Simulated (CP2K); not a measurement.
**H2O (SMILES O): GFN2-xTB**

Aim: the vertical electron affinity of H2O at GFN2-xTB, from 2 runs. 

The calculation is run with CP2K 2026.2.

4 further runs of the same task are left out: 4 set aside as unsound or not needed.

**1. The structure to begin with**

H2O: 3 atoms, total charge 0, spin state singlet. As SMILES, `O`. The coordinates come from a PBE0-D4/def2-TZVP relaxation.

Bond lengths: O1–H2 0.960 Å, O1–H3 0.960 Å. Angles: H2–O1–H3 105.1°.

**2. A single-point energy at GFN2-xTB**

The input, qs.inp:

```
&GLOBAL
  PROJECT_NAME qs
  RUN_TYPE ENERGY
  PRINT_LEVEL MEDIUM
&END GLOBAL
&FORCE_EVAL
  METHOD QUICKSTEP
  &DFT
    ! Quickstep
    &QS
      METHOD XTB
      EPS_DEFAULT 1.0E-10
      &XTB
        GFN_TYPE TBLITE
        &TBLITE
          METHOD GFN2
        &END TBLITE
        CHECK_ATOMIC_CHARGES F
      &END XTB
    &END QS
    &POISSON
      PERIODIC NONE
      POISSON_SOLVER ANALYTIC
    &END POISSON
    ! self-consistent field
    &SCF
      SCF_GUESS ATOMIC
      EPS_SCF 1.0E-07
      MAX_SCF 150
      ADDED_MOS 8
      &DIAGONALIZATION
        ALGORITHM STANDARD
      &END DIAGONALIZATION
      &MIXING
        METHOD DIRECT_P_MIXING
        ALPHA 0.4
      &END MIXING
      &SMEAR ON
        METHOD FERMI_DIRAC
        ELECTRONIC_TEMPERATURE [K] 300
      &END SMEAR
    &END SCF
    &PRINT
      &MOMENTS
        PERIODIC F
        REFERENCE COM
        MAX_MOMENT 1
      &END MOMENTS
      &MO ON
        ENERGIES T
        OCCUPATION_NUMBERS T
        NDIGITS 6
        &EACH
          QS_SCF 0
        &END EACH
        ADD_LAST NUMERIC
      &END MO
      &HIRSHFELD OFF
      &END HIRSHFELD
    &END PRINT
  &END DFT
  ! structure
  &SUBSYS
    &CELL
      ABC 10.8 11.3 10.5
      PERIODIC NONE
    &END CELL
    &COORD
      O      5.015400     5.950300     5.039100
      H      5.784600     6.298500     5.495000
      H      5.154300     5.001500     5.005000
    &END COORD
  &END SUBSYS
&END FORCE_EVAL
```

Command:

```sh
$ OMP_NUM_THREADS=1 cp2k.psmp qs.inp > qs.out
```

The program printed:

```text
CP2K| version string:                                       CP2K version 2026.2
[...]
 GLOBAL| Method name                                                        CP2K
[...]
 GLOBAL| Run type                                                         ENERGY
[...]
                             - Atoms:                                          3
[...]
                             - Spherical basis functions:                      6
[...]
 Number of electrons:                                                          8
[...]
  *** SCF run converged in    10 steps ***
[...]
  Fermi energy:                                                 0.05262671875059
[...]
 TB_DIPOLE| Moment [Debye]          1.22873039      -0.81266730       0.57072745
 TB_DIPOLE| Derivative [a.u.]       0.00000000       0.00000000       0.00000000
[...]
 ENERGY| Total FORCE_EVAL ( QS ) energy [hartree]             -5.070443368813037
[...]
```

Wall time 0.28 s (1 thread of Arm Neoverse V1, shared host).

**3. The doublet anion**

The input, calc.inp:

```
&force_eval
  method QUICKSTEP
  &dft
    charge -1
    multiplicity 2
    unrestricted_kohn_sham T
    &qs
      method XTB
      eps_default 1.0E-10
      &xtb
        gfn_type TBLITE
        &tblite
          method GFN2
        &end tblite
        check_atomic_charges F
      &end xtb
    &end qs
    &poisson
      periodic NONE
      poisson_solver ANALYTIC
    &end poisson
    &scf
      scf_guess ATOMIC
      eps_scf 1.0E-07
      max_scf 150
      added_mos 8
      &diagonalization
        algorithm STANDARD
      &end diagonalization
      &mixing
        method DIRECT_P_MIXING
        alpha 0.4
      &end mixing
      &smear ON
        method FERMI_DIRAC
        electronic_temperature [K] 300
        fixed_magnetic_moment 1.0
      &end smear
    &end scf
    &print
      &moments
        periodic F
        reference COM
        max_moment 1
      &end moments
      &mo ON
        energies T
        occupation_numbers T
        ndigits 6
        &each
          qs_scf 0
        &end each
        add_last NUMERIC
      &end mo
      &hirshfeld OFF
      &end hirshfeld
    &end print
  &end dft
  &subsys
    &cell
      abc [angstrom] 10.8 11.3 10.5
      periodic NONE
    &end cell
    &coord
      O      5.015400     5.950300     5.039100
      H      5.784600     6.298500     5.495000
      H      5.154300     5.001500     5.005000
    &end coord
  &end subsys
&end force_eval

&global
  project calc
  run_type ENERGY
  print_level MEDIUM
&end global
```

Command:

```sh
$ OMP_NUM_THREADS=1 cp2k.psmp calc.inp > calc.out
```

The program printed:

```text
CP2K| version string:                                       CP2K version 2026.2
[...]
 GLOBAL| Method name                                                        CP2K
[...]
 GLOBAL| Run type                                                         ENERGY
[...]
 *** WARNING in qs_environment.F:2191 :: More ADDED_MOs requested for beta ***
 *** spin than available.                                                  ***
[...]
                             - Atoms:                                          3
[...]
                             - Spherical basis functions:                      6
[...]
 Number of electrons:                                                          5
[...]
  *** SCF run converged in    10 steps ***
[...]
  Fermi energy:                                                 0.45773479989077
[...]
 TB_DIPOLE| Moment [Debye]         -0.17566754       0.11523233      -0.08170458
 TB_DIPOLE| Derivative [a.u.]       0.00000000       0.00000000       0.00000000
[...]
 ENERGY| Total FORCE_EVAL ( QS ) energy [hartree]             -4.829590676591463
[...]
```

Wall time 0.28 s (1 thread of Arm Neoverse V1, shared host).

**4. Results**

Level: GFN2-xTB.

| quantity | value |
| --- | --- |
| singlet H2O: total energy | -5.07044 Eh |
| singlet H2O: dipole moment (from atomic charges alone) | 1.58 D |
| singlet H2O: HOMO energy | -12.17 eV |
| singlet H2O: LUMO energy | 2.35 eV |
| singlet H2O: HOMO–LUMO gap | 14.51 eV |
| doublet anion: total energy | -4.82959 Eh |
| doublet anion: HOMO energy (highest over α and β) | 10.70 eV |
| doublet anion: LUMO energy (lowest over α and β) | 11.69 eV |
| vertical electron affinity (to the doublet anion) | -6.554 eV |

The anion lies 6.55 eV (632 kJ/mol) above the neutral: the electron isn't bound at this level. The dipole (singlet H2O) comes from point charges on the atoms alone, without atomic dipoles, so it is partial. The HOMO (doublet anion) lies at positive energy, 10.70 eV: the electron is unbound at this level or held by a compact basis; values depend on the basis.
